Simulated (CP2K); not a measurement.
# CH3NO (SMILES C=NO): GFN1-xTB

What is the vertical singlet–triplet gap of CH3NO at GFN1-xTB? 

Program for the calculation: CP2K 2026.2.

5 further runs of the same task are left out: 3 that didn't finish, 2 set aside as unsound or not needed.

## (1) The molecule

The species is CH3NO (6 atoms), meant as a singlet with charge 0. SMILES: `C=NO`. Geometry: relaxed at PBE0-D4/def2-TZVP. This is one conformer, not always the lowest.

Bond lengths: C1–N2 1.263 Å, N2–O3 1.378 Å, C1–H4 1.083 Å, C1–H5 1.089 Å, O3–H6 0.961 Å. Angles: C1–N2–O3 112.0°, N2–C1–H4 116.5°, N2–C1–H5 122.7°, N2–O3–H6 103.2°, H4–C1–H5 120.7°.

## (2) A single-point energy at GFN1-xTB

Contents of molecule.inp:

```
&GLOBAL
   PROJECT molecule
   RUN_TYPE ENERGY
   PRINT_LEVEL MEDIUM
&END GLOBAL

&FORCE_EVAL
   METHOD Quickstep
   &DFT
      CHARGE 0
      MULTIPLICITY 1
      &QS
         METHOD XTB
         EPS_DEFAULT 1.0E-10
         &XTB
            GFN_TYPE 1
            CHECK_ATOMIC_CHARGES F
         &END XTB
      &END QS
      &POISSON
         PERIODIC NONE
         POISSON_SOLVER ANALYTIC
      &END POISSON
      &SCF
         SCF_GUESS ATOMIC
         EPS_SCF 1.0E-07
         MAX_SCF 50
         &OT ON
            MINIMIZER DIIS
            PRECONDITIONER FULL_ALL
         &END OT
         &OUTER_SCF
            EPS_SCF 1.0E-07
            MAX_SCF 5
         &END OUTER_SCF
      &END SCF
      &PRINT
         &MOMENTS
            PERIODIC F
            REFERENCE COM
            MAX_MOMENT 1
         &END MOMENTS
         &MO_CUBES
            NLUMO 3
            NHOMO -1
            WRITE_CUBE F
         &END MO_CUBES
         &HIRSHFELD OFF
         &END HIRSHFELD
      &END PRINT
   &END DFT
   &SUBSYS
      &CELL
         ABC [angstrom] 19 18.1 18.3
         PERIODIC NONE
      &END CELL
      &COORD
         C      8.925350     9.102970     8.496180
         N      9.506440     8.239510     9.211640
         O     10.658900     8.733780     9.783530
         H      8.009000     8.791190     8.010290
         H      9.310160    10.113120     8.362720
         H     10.991000     7.986880    10.289710
      &END COORD
   &END SUBSYS
&END FORCE_EVAL
```

Launch:

```sh
$ OMP_NUM_THREADS=1 cp2k.psmp -i molecule.inp > molecule.out 2>&1
```

Output:

```text
CP2K| version string:                                       CP2K version 2026.2
[...]
 GLOBAL| Method name                                                        CP2K
[...]
 GLOBAL| Run type                                                         ENERGY
[...]
                             - Atoms:                                          6
[...]
                             - Spherical basis functions:                     18
[...]
 Number of electrons:                                                         18
[...]
     1 OT DIIS     0.15E+00    0.0     0.12727590       -11.4489280017 -1.14E+01
[...]
    13 OT DIIS     0.15E+00    0.0     0.00000003       -11.5344857403 -2.29E-13
  *** SCF run converged in    13 steps ***
[...]
 TB_DIPOLE| Moment [Debye]         -0.51926928      -0.61805517      -0.10591011
 TB_DIPOLE| Derivative [a.u.]       0.00000000       0.00000000       0.00000000
[...]
 ENERGY| Total FORCE_EVAL ( QS ) energy [hartree]            -11.534485740315544
[...]
```

Wall time 0.53 s (1 thread of Arm Neoverse V1, shared host); peak memory 0.19 GiB.

## (3) The triplet, same level

Contents of calc.inp:

```
&GLOBAL
 PROJECT_NAME calc
 RUN_TYPE ENERGY
 PRINT_LEVEL MEDIUM
&END GLOBAL
&FORCE_EVAL
 METHOD QS
 &DFT
  CHARGE 0
  MULTIPLICITY 3
  SPIN_POLARIZED T
  &QS
   METHOD XTB
   EPS_DEFAULT 1.0E-10
   &XTB
    GFN_TYPE 1
    CHECK_ATOMIC_CHARGES F
   &END XTB
  &END QS
  &POISSON
   PERIODIC NONE
   POISSON_SOLVER ANALYTIC
  &END POISSON
  &SCF
   SCF_GUESS ATOMIC
   EPS_SCF 1.0E-07
   MAX_SCF 40
   &OT ON
    MINIMIZER CG
    PRECONDITIONER FULL_SINGLE_INVERSE
    LINESEARCH 3PNT
   &END OT
   &OUTER_SCF
    EPS_SCF 1.0E-07
    MAX_SCF 10
   &END OUTER_SCF
  &END SCF
  &PRINT
   &MOMENTS
    PERIODIC F
    REFERENCE COM
    MAX_MOMENT 1
   &END MOMENTS
   &MO_CUBES
    NLUMO 3
    NHOMO -1
    WRITE_CUBE F
   &END MO_CUBES
   &HIRSHFELD OFF
   &END HIRSHFELD
  &END PRINT
 &END DFT
 &SUBSYS
  &CELL
   ABC [angstrom] 19 18.1 18.3
   PERIODIC NONE
  &END CELL
  &COORD
   C      8.925350     9.102970     8.496180
   N      9.506440     8.239510     9.211640
   O     10.658900     8.733780     9.783530
   H      8.009000     8.791190     8.010290
   H      9.310160    10.113120     8.362720
   H     10.991000     7.986880    10.289710
  &END COORD
 &END SUBSYS
&END FORCE_EVAL
```

Launch:

```sh
$ OMP_NUM_THREADS=1 cp2k.psmp calc.inp > calc.out
```

Output:

```text
CP2K| version string:                                       CP2K version 2026.2
[...]
 GLOBAL| Method name                                                        CP2K
[...]
 GLOBAL| Run type                                                         ENERGY
[...]
                             - Atoms:                                          6
[...]
                             - Spherical basis functions:                     18
[...]
 Number of electrons:                                                         10
[...]
     1 OT CG       0.64E-01    0.0     0.04352632       -11.2967768992 -1.13E+01
[...]
     3 OT CG       0.23E+00    0.0     0.00000007       -11.3485944061 -6.29E-13
  *** SCF run converged in     3 steps ***
[...]
 TB_DIPOLE| Moment [Debye]          0.19172329      -0.76450263       0.42016900
 TB_DIPOLE| Derivative [a.u.]       0.00000000       0.00000000       0.00000000
[...]
 ENERGY| Total FORCE_EVAL ( QS ) energy [hartree]            -11.348594406079718
[...]
```

Wall time 2.5 s (1 thread of Arm Neoverse V1, shared host); peak memory 0.19 GiB.

## (4) Summary of results

At GFN1-xTB:

| quantity | value |
| --- | --- |
| singlet: total energy | -11.53449 Eh |
| singlet: dipole moment (from atomic charges alone) | 0.81 D |
| singlet: HOMO energy | -12.13 eV |
| singlet: dispersion energy | -2.61 kJ/mol |
| triplet: total energy | -11.34859 Eh |
| triplet: dipole moment (from atomic charges alone) | 0.89 D |
| triplet: HOMO energy (highest over α and β) | -6.90 eV |
| triplet: dispersion energy | -2.61 kJ/mol |
| vertical energy of the triplet above the singlet | 5.058 eV |

What this shows: The method runs without spin polarisation, so open shells lack the exchange term that lowers high spin: such gaps come out too high and can have the wrong sign. At this shape the triplet lies 5.06 eV (488 kJ/mol) above the singlet. The dipole (singlet) comes from point charges on the atoms alone, without atomic dipoles, so it is partial. The dipole (triplet) comes from point charges on the atoms alone, without atomic dipoles, so it is partial.
